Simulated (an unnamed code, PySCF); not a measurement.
Wanted: the gas-phase enthalpy of formation of OCO at 298 K. Reaction (SMILES): OCO + C (CH4) -> 2 CO (CH4O); bond separation energy.

Structures are relaxed separately at B3LYP-D3(BJ)/def2-TZVP in the unnamed code, one conformer each, not searched for the lowest. Valence correlation only, unless marked. Open shells are spin-unrestricted. Spin-orbit coupling is left out. Non-relativistic. CBS(X,Y): correlation extrapolated as X^-3; Hartree-Fock from the larger set. The bracket is a focal-point correction in the basis named. Thermal terms are rigid-rotor harmonic-oscillator values from B3LYP-D3(BJ) frequencies (PySCF) at 298.15 K and 1 atm. 1 Eh = 627.5095 kcal/mol. PBE is always shown; the other two functionals were drawn at random. The atomisation route leaves out scalar relativity and anharmonic zero-point terms, the atoms' spin-orbit terms, and in the frozen-core level the core correlation. Atomic data: G2/97 table in ASE.

Tabulated enthalpies of formation of the partners: C (CH4) -17.8 kcal/mol, ATcT 1.112; CO (CH4O) -48.0 kcal/mol, ATcT 1.112.

| level | computed ΔH of the reaction (kcal/mol) | ΔHf by atomisation and measured atoms (kcal/mol) |
|---|---|---|
| PBE/def2-TZVPD (unnamed code) | 15.3 | -106.5 |
| r2SCAN-D4/def2-TZVPD (unnamed code + dftd4) | 16.3 | -91.4 |
| wB97X-V/def2-TZVPD (unnamed code) | 15.1 | -91.6 |
| RI-MP2/CBS(aug-cc-pVTZ,aug-cc-pVQZ)+[CCSD(T)-MP2]/aug-cc-pVTZ (unnamed code) | 15.4 | -95.2 |

Q: Derive ΔHf from the reaction at each level, and compare how far the levels part by the two routes.

A: 
The partners sum to -78.2 kcal/mol (products minus other reactants), so ΔHf = (-78.2 - ΔH):
- PBE/def2-TZVPD: -93.5; errors +0.3 by the reaction, -12.7 by atomisation
- r2SCAN-D4/def2-TZVPD: -94.5; errors -0.7 by the reaction, +2.4 by atomisation
- wB97X-V/def2-TZVPD: -93.3; errors +0.5 by the reaction, +2.2 by atomisation
- RI-MP2/CBS(aug-cc-pVTZ,aug-cc-pVQZ)+[CCSD(T)-MP2]/aug-cc-pVTZ: -93.6; errors +0.2 by the reaction, -1.4 by atomisation
All levels span 1.2 kcal/mol by the reaction and 15.1 by atomisation; without PBE they span 1.2 and 3.8. The errors are against the measured -93.8 kcal/mol (ATcT 1.112).
